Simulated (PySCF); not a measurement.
Match the calculated data to a structure.

All candidates are C4H5NO.

| technique | computed result |
| --- | --- |
| Polarisability | 57.1 au [wB97X-D/def2-SVPD] |
| NMR, other nuclei | isotropic shieldings of nuclei other than C and H, by class: 202 (1 N), 60 (1 O) ppm [GIAO PBE0/pcSseg-1] |
| Triplet | lowest triplet excitation (Tamm–Dancoff): 3.89 eV [TDA wB97X-D/def2-SVPD] |
| Couplings | largest of the computed one-bond spin–spin couplings (means over like bonds): 13C–1H +210.8, 13C–1H +179.8, 13C–1H +179.5, 13C–13C +86.0, 15N–1H -81.6 (×2), 13C–13C +75.9, 13C–13C +58.7, 17O–13C +23.2 Hz [B3LYP/pcJ-1, spin–dipole term left out for some pairs] |
| 13C NMR | chemical shifts (computed TMS as zero) by class: 162.1 (1 C), 135.2 (1 C), 118.7 (1 C), 88.1 (1 C) ppm [GIAO PBE0/pcSseg-1] |
| Dipole | 1.53 D [wB97X-D/def2-SVPD] |
| UV, strongest line | among the 8 lowest singlet transitions: S2 at 5.77 eV (215 nm, f = 0.228) [TDDFT wB97X-D/def2-SVPD] |
| Rotational structure | rotational constants A, B, C: 9.082, 3.737, 2.654 GHz [GFN2-xTB] |

Electronic properties: PySCF, gas phase, density fitting. Levels stand in brackets. Geometry: GFN2-xTB; no solvent, vibrations or thermal averaging. NMR values are class means; diastereotopic atoms form classes of their own.

Problem. Which candidate is it?
A. `C[C@@]1(C#N)CO1`
B. `NCC#CC=O`
C. `[H]/N=C(/C=C)C=O`
D. `Nc1ccco1`
E. `N#CCCC=O`

Solution. D. It is `Nc1ccco1`. Numbering: `[NH2:1][c:2]1[cH:3][cH:4][cH:5][o:6]1`. Its formula, C4H5NO, gives 3 degrees of unsaturation: 1 ring and 2 π bonds in the structure found (Kekulé form). 4 carbons fall into 4 classes; from least to most shielded: aromatic carbon bearing nitrogen [C2] (162.1 ppm), aromatic CH next to a ring oxygen [C5] (135.2 ppm), aromatic CH carbon [C4] (118.7 ppm), aromatic CH carbon [C3] (88.1 ppm). The other shieldings belong to: 202 ppm, aniline-type nitrogen [N1]; 60 ppm, furan-type oxygen [O6]. The couplings run between: +210.8 Hz, aromatic CH next to a ring oxygen [C5] and its hydrogen; +179.8 Hz, aromatic CH carbon [C3] and its hydrogen; +179.5 Hz, aromatic CH carbon [C4] and its hydrogen; +86.0 Hz, aromatic carbon bearing nitrogen [C2] and aromatic CH carbon [C3]; -81.6 Hz, aniline-type nitrogen [N1] and its hydrogen (with 1 like pair); +75.9 Hz, aromatic CH carbon [C4] and aromatic CH next to a ring oxygen [C5]; +58.7 Hz, aromatic CH carbon [C3] and aromatic CH carbon [C4]; +23.2 Hz, furan-type oxygen [O6] and aromatic CH next to a ring oxygen [C5]. By its constants the optimised geometry is an asymmetric top.

The others, at the same levels:
- `C[C@@]1(C#N)CO1` fails: its computed 13C shifts are 124.3 (1 C), 53.1 (1 C), 39.6 (1 C), 23.2 (1 C) ppm, rotational constant A is 6.061 GHz (against 9.082 GHz) and smallest rotational constant is 2.513 GHz (against 2.654 GHz).
- `N#CCCC=O` fails: its computed 13C shifts are 203.5 (1 C), 123.6 (1 C), 46.6 (1 C), 10.6 (1 C) ppm, rotational constant A is 16.234 GHz (against 9.082 GHz) and smallest rotational constant is 1.520 GHz (against 2.654 GHz).
- `[H]/N=C(/C=C)C=O` fails: its computed 13C shifts are 191.0 (1 C), 166.9 (1 C), 136.9 (1 C), 136.1 (1 C) ppm, lowest triplet excitation (Tamm–Dancoff) is 2.66 eV (against 3.89 eV) and strongest line among the 8 lowest singlet transitions is S7 at 7.08 eV (175 nm, f = 0.280) (against S2 at 5.77 eV).
- `NCC#CC=O` fails: its computed lowest triplet excitation (Tamm–Dancoff) is 3.40 eV (against 3.89 eV), static isotropic polarisability is 61.7 au (against 57.1 au) and rotational constant A is 13.411 GHz (against 9.082 GHz).

Each candidate is one conformer, not necessarily the lowest. Dipoles, sizes and rotational constants follow the conformer. The torsions of the flexible species, by atom-mapped SMILES:
- `[NH2:1][c:2]1[cH:3][cH:4][cH:5][o:6]1`: H–N1–C2–C3 32°, H–N1–C2–C3 163°
- `[N:1]#[C:2][CH2:3][CH2:4][CH:5]=[O:6]`: C2–C3–C4–C5 180°, C3–C4–C5–O6 0°
- `[H]/[N:4]=[C:3](/[CH:2]=[CH2:1])[CH:5]=[O:6]`: C1–C2–C3–N4 0°, C2–C3–C5–O6 180°
- `[NH2:1][CH2:2][C:3]#[C:4][CH:5]=[O:6]`: H–N1–C2–C3 -60°, H–N1–C2–C3 60°

Cost: 10 timed runs behind this (inputs of 11 atoms) took 7.3 to 42 s of wall time each (median 20 s), on one thread of various Arm Neoverse and Intel Xeon processors (where recorded). For example: PBE0/pcSseg-1 NMR shielding (4 runs), 7.3 to 19 s each; TDDFT PBE0/def2-SVPD, 11 s; TDDFT wB97X-D/def2-SVPD (3 runs), 28 to 37 s each; B3LYP/pcJ-1 indirect spin-spin coupling, 42 s. The times give a sense of scale, and aren't a controlled comparison. Some hosts were shared, so the times are rough.
